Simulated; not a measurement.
Computed with an electronic-structure code on PBE0-D4/def2-TZVP structures; ΔE is electronic, products minus reactants. CCSD(T)/CBS adds triple-zeta CCSD(T) − MP2 to the extrapolated MP2 energy (def2 sets, frozen cores). This one scheme is used for every species. DFT in def2-TZVPP. HSE06 is defined as in plane-wave codes.

Consider the isomerisation: `C1OCS1` → `O=S1CC1`.

Q: Is it downhill or uphill in electronic energy at CCSD(T)/CBS, and by how much? (Estimate.)

A: the program gave: Uphill: ΔE = +0.08 eV.

Q: What do these levels give: B97M-V, r2SCANh-D4, CAM-B3LYP-D4, HSE06, LC-ωPBE, RPA@PBE/def2-TZVPP? (Best estimate.)

A: The calculation gave: B97M-V -0.12, r2SCANh-D4 -0.10, CAM-B3LYP-D4 0.14, HSE06 0.03, LC-ωPBE 0.13, RPA@PBE/def2-TZVPP 0.29 eV.

Largest T1 diagnostic among the species: 0.017.

From BLYP to BHLYP (50 % exact exchange), in def2-TZVPP and without D4, ΔE moves by +0.32 eV. At CCSD(T), def2-SVP lies +0.84 eV from the extrapolated value and def2-TZVPP +0.13 eV.

Wall-clock times of runs on species here (8 atoms): LC-wPBE/def2-TZVPP single point (2 runs), 1.6 to 2.2 s each; PBE0-D4/def2-TZVP vibrational analysis (2 runs), 35 to 83 s each. They ran on 2 threads of AMD EPYC 7R13 or Intel Xeon Platinum 8581C. The hosts were shared with other jobs. The program was a development build.
